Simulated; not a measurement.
in.yaml

```yaml
crystal:
  periodic: [false, false, false]
  atoms:
    - {symbol: Sn, position_ang: [0.000000, 0.000000, 0.000000]}
    - {symbol: H, position_ang: [0.000000, 0.000000, 1.881400]}
basis:
  gaussian: {orbitals: def2-TZVPP, fitting: {mean_field: def2-universal-jkfit}}
total_charge: 1
magnetization: {spin_polarized: false, initial_magnetization: 2}
hamiltonian: {xc: r2scan}
correlation: {method: fic_mrcisd_q, electrons: outside_noble_gas, active_space: {window: {electrons: 4, orbitals: 4}}}
scf: {omitted_lower_state_checks: [cluster_reference]}
```

```sh
$ dft run in.yaml --threads 1 --pin off --events-out ev --progress --plain --max-ram 2393MiB
```

**Question.** What does the program do with this input?

**Answer.** Refused. The input was made wrong on purpose (active space on a functional), so the run isn't a sound calculation of what was asked.
```
Error: invalid value for `correlation.active_space`: it starts from restricted Hartree–Fock orbitals; set hamiltonian.xc: hf without magnetization.spin_polarized
```

Run time: the run behind this (2 atoms in its input) lasted 0.03 s of wall time on one thread of Arm Neoverse V2. The host was shared with other jobs. The program was a development build.
